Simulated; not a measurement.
Species: 1-methylsilylpropan-2-one, C$_{4}$H$_{10}$OSi, net charge 0, singlet state. SMILES: C[SiH2]CC(C)=O
Geometry from a B3LYP-D3(BJ)/def2-TZVP optimisation:
```xyz
16

C      2.3071    -0.4258     0.2189
Si     1.1119     0.3991    -0.9550
C     -0.4197     1.0303    -0.0218
C     -1.1798    -0.1115     0.5932
C     -2.3312    -0.6715    -0.2115
O     -0.8648    -0.5806     1.6661
H      3.1546    -0.8535    -0.3200
H      2.6923     0.2922     0.9453
H      1.8084    -1.2228     0.7724
H      1.7372     1.5614    -1.6330
H      0.6599    -0.5540    -2.0007
H     -1.0374     1.5997    -0.7191
H     -0.0628     1.6912     0.7703
H     -3.1368     0.0665    -0.2548
H     -2.7007    -1.5845     0.2492
H     -2.0220    -0.8672    -1.2408
```
Charge 0, spin multiplicity 1.

Wanted: enthalpy of formation at 298 K, in kcal/mol. Set-up: UHF or UKS for open shells; no spin-orbit coupling; dispersion terms only where a functional's name holds one; frozen cores in correlated levels; six Cartesian d functions in 6-31G* and its kin unless marked 5d; non-relativistic. Basis-set limits of correlation are two-point, X^-3; Hartree-Fock from the larger set. Ab initio and DFT rows: single points at B3LYP-D3(BJ) geometries, with unscaled harmonic terms from B3LYP/6-31G* at its own minima, enthalpies of formation by atomisation with measured atoms.

| species | coefficient | E at B3LYP/6-31G*, Eh | E at PBE0/def2-TZVPD, Eh | H(298 K) - E, kcal/mol |
|---|---|---|---|---|
| C[SiH2]CC(C)=O | +1 | -523.17787 | -522.87731 | 87.27 |
| C atom | -4 | -37.84628 | -37.80543 | - |
| H atom | -10 | -0.50027 | -0.50104 | - |
| O atom | -1 | -75.06062 | -75.01925 | - |
| Si atom | -1 | -289.37173 | -289.24952 | - |

The atoms take no thermal term, since their enthalpies of formation at 0 K are used: the result is the sum of coefficient times E, plus the molecule's thermal term, plus number times (enthalpy of formation minus H(298) - H(0)) over the atoms. Measured values of the atoms (G2/97 table in ASE), kcal/mol:

```tsv
atom	number	enthalpy of formation of the gas at 0 K	H(298) - H(0) of the element's standard state
C	4	169.98	0.25
H	10	51.63	1.01
O	1	58.99	1.04
Si	1	106.60	0.76
```

Coupled cluster is a level with limits of its own, used here on species with T1 under 0.025 (0.045 for open shells) and stable references: CCSD(T)/CBS(cc-pV(T+d)Z,cc-pV(Q+d)Z). Value to compare with, CCSD(T)/CBS(cc-pV(T+d)Z,cc-pV(Q+d)Z): -56.9 kcal/mol. 1 Eh = 627.5095 kcal/mol.

**Question.** Compute it at each level from the table, and compare with CCSD(T)/CBS(cc-pV(T+d)Z,cc-pV(Q+d)Z).

**Answer.** 
- B3LYP/6-31G*: the sum of coefficient times E is -2.35770 Eh, or -1479.48 kcal/mol; the thermal terms add 87.27; the atoms' measured terms add 1348.91. Result: -43.3 kcal/mol. Its difference against CCSD(T)/CBS(cc-pV(T+d)Z,cc-pV(Q+d)Z) is 13.6 kcal/mol.
- PBE0/def2-TZVPD: the sum of coefficient times E is -2.37642 Eh, or -1491.23 kcal/mol; the thermal terms add 87.27; the atoms' measured terms add 1348.91. Result: -55.0 kcal/mol. Its difference against CCSD(T)/CBS(cc-pV(T+d)Z,cc-pV(Q+d)Z) is 1.9 kcal/mol.
